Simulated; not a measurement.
# Ti2H: before and after

The calculation used an electronic-structure code, DFT PBE, scalar-relativistic, plane waves, PAW.

The start was the 2H molybdenite type (P6_3/mmc, No. 194), relaxed within its symmetry. A cell of 6 atoms (1 times the primitive one) was then disturbed at random, relaxed without symmetry and relaxed once more on a fine mesh. For metals, differences of a few meV/atom aren't resolved.

Before:

```
Ti H
1.0
     2.92706    0.00000    0.00000
    -1.46353    2.53491    0.00000
     0.00000    0.00000    9.71168
Ti H
4 2
Direct
  0.33333 0.66667 0.61528
  0.66667 0.33333 0.11528
  0.33333 0.66667 0.88472
  0.66667 0.33333 0.38472
  0.33333 0.66667 0.25000
  0.66667 0.33333 0.75000
```

After:

```
Ti H
1.0
     1.40843   -2.68743    0.00000
     1.40843    2.68743    0.00000
     0.00000    0.00000    9.56429
Ti H
4 2
Cartesian
  1.4084 1.4345 3.7005
  1.4084 -1.4345 8.4827
  1.4084 0.1119 1.2039
  1.4084 -0.1119 5.9861
  1.4084 1.5895 7.0509
  1.4084 -1.5895 2.2687
```

Question: Is this a distortion of the same structure or a reconstruction, and what lowers the energy?

Answer: A reconstruction, from P6_3/mmc (No. 194) to Cmc2_1 (No. 36). Each Ti has on average 12 Ti contacts in place of 10, longer on average (2.86 → 2.96 Å); each H has on average 5 Ti contacts in place of 6, shorter on average (2.14 → 2.02 Å).

Question: What does it gain?

Answer: 90 meV/atom, with the volume going from 12.01 to 12.07 Å³/atom. Against the elements the energy goes from -0.10 to -0.19 eV/atom.

Cost: 4 runs of about 29 core-minutes in all, on Arm Neoverse V1 (shared hosts).